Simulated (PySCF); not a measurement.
From one molecule to another.

First species: C5H6.
SMILES with atom numbers: `[CH2:1]=[C:2]1[CH:3]=[C:4]1[CH3:5]` (hydrogens: H6, H7 on C1; H8 on C3; H9, H10, H11 on C5)

Second species: C5H6.
SMILES: `C=CC1C=C1`

Levels: PBE0/def2-SVPD for dipole moment, HOMO energy, LUMO energy, HOMO–LUMO gap, static isotropic polarisability and electronic spatial extent ⟨r²⟩ about the centre of nuclear charge; TDDFT PBE0/def2-SVPD for lowest singlet excitation; TDA PBE0/def2-SVPD for lowest triplet excitation (Tamm–Dancoff); ΔSCF PBE0/def2-SVPD for vertical ionisation energy; PBE0-D3(BJ)/def2-SVP for rotational constant A and rotational constant C. Geometries: PBE0-D3(BJ)/def2-SVP. Each species is one conformer at its optimised geometry, gas phase, non-relativistic unless stated; the electronic structure was computed with PySCF and density fitting.

Dipoles, sizes and rotational constants follow the conformer. The torsions of the flexible species, by atom-mapped SMILES:
- `[CH2:1]=[CH:2][CH:3]1[CH:4]=[CH:5]1`: C1–C2–C3–C4 -150°

```
                                                         property    column X    column Y
                                                    dipole moment      0.94 D      2.59 D
                                                      HOMO energy    -6.90 eV    -5.76 eV
                                                      LUMO energy    -0.41 eV    -0.21 eV
                                                    HOMO–LUMO gap     6.49 eV     5.55 eV
                                        lowest singlet excitation     5.32 eV     4.43 eV
                         lowest triplet excitation (Tamm–Dancoff)     4.01 eV     3.38 eV
                                  static isotropic polarisability     59.6 au     60.6 au
                                       vertical ionisation energy     8.97 eV     7.82 eV
electronic spatial extent ⟨r²⟩ about the centre of nuclear charge   446 bohr²   447 bohr²
                                            rotational constant A  19.550 GHz  12.050 GHz
                                            rotational constant C   3.035 GHz   2.966 GHz
```

Problem. Which column belongs to which species?

Solution. Column X is the second species and column Y the first. The first has 11 atoms and 36 electrons, the second 11 and 36.

Problem. How does each property change from the first species to the second?

Solution. dipole moment -1.65 D; HOMO energy -1.14 eV; LUMO energy -0.20 eV; HOMO–LUMO gap +0.94 eV; lowest singlet excitation +0.89 eV; lowest triplet excitation (Tamm–Dancoff) +0.63 eV; static isotropic polarisability -1.0 au; vertical ionisation energy +1.15 eV; electronic spatial extent ⟨r²⟩ about the centre of nuclear charge -1 bohr²; rotational constant A +7.500 GHz; rotational constant C +0.069 GHz.

On the first: The ΔSCF ionisation energy exceeds −ε(HOMO) by 2.06 eV with PBE0. In atomic units the dipole is 1.02 e·bohr (1 au = 2.5417 D).

On the second: The ΔSCF ionisation energy exceeds −ε(HOMO) by 2.07 eV with PBE0. A dipole of 0.94 D is allowed in Cs, and pure rotational transitions are dipole-allowed.

Wall time of the runs with 11 atoms in the input: PBE0-D3(BJ)/def2-SVP geometry optimisation (2 runs), 7.1 to 14 s each; TDDFT PBE0/def2-SVPD (2 runs), 16 to 33 s each. They ran on one thread (processor not recorded). The times give a sense of scale, and aren't a controlled comparison.
